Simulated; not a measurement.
Job for the program: U-CCSD(T)/cc-pVDZ on CH2 (SMILES [CH2]), 2S+1 = 3, a point of a bond scan (R = 1.456 Å).

Input:
```yaml
crystal:
  periodic: [false, false, false]
  atoms:
    - {symbol: C, position_ang: [-0.00036081, 0.10309191, 0.00000000]}
    - {symbol: H, position_ang: [-1.34337467, -0.45831158, 0.00000000]}
    - {symbol: H, position_ang: [0.99735074, -0.30578891, 0.00000000]}
basis:
  gaussian:
    orbitals: cc-pVDZ
magnetization: {spin_polarized: true, initial_magnetization: 2}
correlation: {method: ccsd_t, electrons: outside_noble_gas}
scf: {omitted_lower_state_checks: [cluster_reference]}
```

The head of its log:

```
WARN dft: RAYON_NUM_THREADS=1 ignored (pool sized by the plan → 1); use --threads N
Functional definition: HF
these checks for a lower state are left out or cut short: cluster_reference
integrals: 0.00 GiB planned
221 factors; integrals over basis functions are off by at most 1.1e-3 eV
mean field: 0.04 GiB planned
mean field evaluation 1: about -1057.0410 eV, gradient 7.8e0 eV
mean field evaluation 2: about -1057.0411 eV, gradient 7.8e0 eV
mean field evaluation 4: about -1057.7242 eV, gradient 1.1e0 eV
mean field evaluation 8: about -1057.7605 eV, gradient 2.5e-1 eV
mean field -1057.76547691 eV, -38.8721642971 hartree, gradient 2.6e-6 eV, S^2 2.039039; 0 other end points of the search recorded, 0 dependent functions left out
1 core orbitals not correlated
reference -1057.76547691 eV, -38.8721642971 hartree; 4, 2 occupied and 19, 21 virtual orbitals, 221 factors
```

Problem. What total energy does the run end on?

Solution. -38.9950 hartree (reference determinant -38.8722, T1 diagnostic 0.020).
